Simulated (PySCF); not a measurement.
Gas-phase reaction: 2 (CH3)3N + C3O2 → 2 NH2OH + C5H6 (cyclopentadiene) + 2 C2H3 (vinyl)

Energies from PySCF, thermal terms from the rigid-rotor harmonic-oscillator model, ideal gas at 1 bar. † marks an energy on the PBE0/def2-TZVP geometry and frequencies. Open shells (unrestricted): C2H3 (vinyl) (multiplicity 2); the rest are closed-shell singlets.

PBE0/def2-SVP† gives ΔH°(298 K) = 878 kJ.

Question: What do M06-2X/def2-TZVP†, BLYP/def2-TZVP†, r2SCAN/def2-TZVP† give?

Answer: M06-2X/def2-TZVP†: 828 kJ; BLYP/def2-TZVP†: 798 kJ; r2SCAN/def2-TZVP†: 828 kJ. For scale, ΔH°(298 K) is 878 kJ at this level, 810 kJ at ωB97M-V/def2-TZVP†, and runs from 798 to 1084 kJ over the 14 levels computed.
